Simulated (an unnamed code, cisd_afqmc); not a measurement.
Species: CH3, charge 0, doublet. CH3 (SMILES [CH3], doublet).
B3LYP-D3(BJ)/def2-TZVP minimum from the unnamed code:
```xyz
4

C      0.0000     0.0000     0.0000
H      0.0036     1.0786    -0.0270
H      0.9326    -0.5425     0.0110
H     -0.9362    -0.5361     0.0160
```
Charge 0, spin multiplicity 2.

Atomisation energy term by term, kcal/mol (programs: unnamed code, cisd_afqmc). Radicals and triplets start from unrestricted determinants; spin-orbit coupling is neglected. Correlated methods leave the cores frozen. Rows without X2C or -DK are non-relativistic. The Monte Carlo rows (phaseless AFQMC, CISD trial, step 0.005/hartree) carry one-sigma bars that omit the constraint's bias. Outlying blocks are dropped, and bars are widened where a walk drifts. Over all cases where full CI ran beside it in this data, AFQMC minus full CI had a median of +0.1 mEh and passed +0.4 mEh in a tenth of the cases. CBS(X,Y): correlation extrapolated as X^-3, Hartree-Fock from the larger set (Q,5: extrapolated as (X+1)exp(-9√X)). A bracket is a step between two methods taken in the basis named. '+ core + X2C': CCSD(T) terms for core correlation (cc-pwCVTZ) and scalar relativity (cc-pVTZ-DK). Full CI freezes restricted core orbitals, also for open shells; the composite that ends in it estimates full CI at the basis-set limit. For partners of very few electrons the exact lower level stands in for a higher one.

```json
[
 {"term": "Hartree-Fock", "basis": "CBS(cc-pVQZ,cc-pV5Z)", "kcal/mol": "243.08"},
 {"term": "CCSD correlation", "basis": "CBS(cc-pVQZ,cc-pV5Z)", "kcal/mol": "61.82"},
 {"term": "(T)", "basis": "CBS(cc-pVQZ,cc-pV5Z)", "kcal/mol": "1.93"},
 {"term": "CCSDT(Q) - CCSD(T)", "basis": "cc-pVQZ", "kcal/mol": "0.04"},
 {"term": "FCI - CCSDT(Q)", "basis": "cc-pVDZ", "kcal/mol": "0.02"},
 {"term": "core correlation", "basis": "cc-pwCVTZ", "kcal/mol": "0.99"},
 {"term": "scalar relativity", "basis": "X2C, cc-pVTZ-DK", "kcal/mol": "-0.17"},
 {"term": "minus zero-point energy", "basis": "B3LYP-D3(BJ)/def2-TZVP, harmonic", "kcal/mol": "-18.65"},
 {"term": "sum: D0", "basis": "", "kcal/mol": "289.1"}
]
```

The step beyond CCSD(T) by other levels: FCI in cc-pVDZ 0.14; CCSDTQ in cc-pVDZ 0.12; AFQMC/CISD in cc-pVDZ 0.09 ± 0.08; CCSDT(Q) in cc-pVDZ 0.12; AFQMC/CISD in cc-pVTZ 0.48 ± 0.14; CCSDT(Q) in cc-pVTZ 0.05 kcal/mol.
